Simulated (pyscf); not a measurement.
HC⁺=CH₂ (SMILES [CH+]=C) + H₂ (SMILES [H][H]) → H₂C⁺–CH₃ (SMILES [CH2+]C), a multi-bond step (singlet surface; C–H, H–H broken, C–H, C–H, C–H formed). Structures and frequencies: ωB97X-D3(BJ)/def2-SVP in PySCF. Energies in kJ/mol from the separated reactants.

GFN2-xTB: tblite. 

### Question
In single points GFN2-xTB puts the saddle at 173.6 kJ/mol and the reaction energy at -251.4 kJ/mol. Should these be trusted to within a few kcal/mol? Compare with ωB97M-D3(BJ)/def2-TZVP.

### Answer
ωB97M-D3(BJ)/def2-TZVP gives ΔE‡ = 226.2 kJ/mol and ΔE = -262.4 kJ/mol. GFN2-xTB lies 52.6 kJ/mol under it in the barrier and 10.9 kJ/mol over it in the reaction energy, so on this step it does not hold to within 12.6 kJ/mol. ωB97M-D3(BJ)/def2-TZVP has limits of its own. The product, written H₂C⁺–CH₃, is here the non-classical ethyl cation, with one hydrogen bridging the two carbons. This is the saddle that the search found; another between the same sides may lie lower. One closed-shell reference is unstable to symmetry breaking; treat the single-reference values with care.
